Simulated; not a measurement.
in.yaml

```yaml
crystal:
  periodic: [false, false, false]
  atoms:
    - {symbol: F, position_ang: [0.000000, -0.451109, -2.883327]}
    - {symbol: Ge, position_ang: [0.000000, -0.132483, 1.423766]}
    - {symbol: Si, position_ang: [0.000000, 0.577617, -1.652336]}
    - {symbol: H, position_ang: [0.000000, 1.955720, -2.219467]}
basis:
  gaussian: {orbitals: 6-31G}
hamiltonian: {xc: pbe0}
correlation: {method: fic_mrcisd_q, electrons: all, active_space: {window: {electrons: 2, orbitals: 2}}}
```

```sh
$ dft run in.yaml --threads 1 --pin off --events-out ev --progress --plain --max-ram 2393MiB
```

(1) One thing in this input was set wrong on purpose, beside settings that are merely unusual. What is the gravest fault, and what does the program do?

Answers

(1) Active space on a functional. How the run ends: refused.
```
Error: invalid value for `correlation.active_space`: it starts from restricted Hartree–Fock orbitals; set hamiltonian.xc: hf without magnetization.spin_polarized
```

Cost: the run behind this (4 atoms in its input) lasted 0.03 s of wall time on one thread of Arm Neoverse V1. The host was shared with other jobs. The program was a development build.
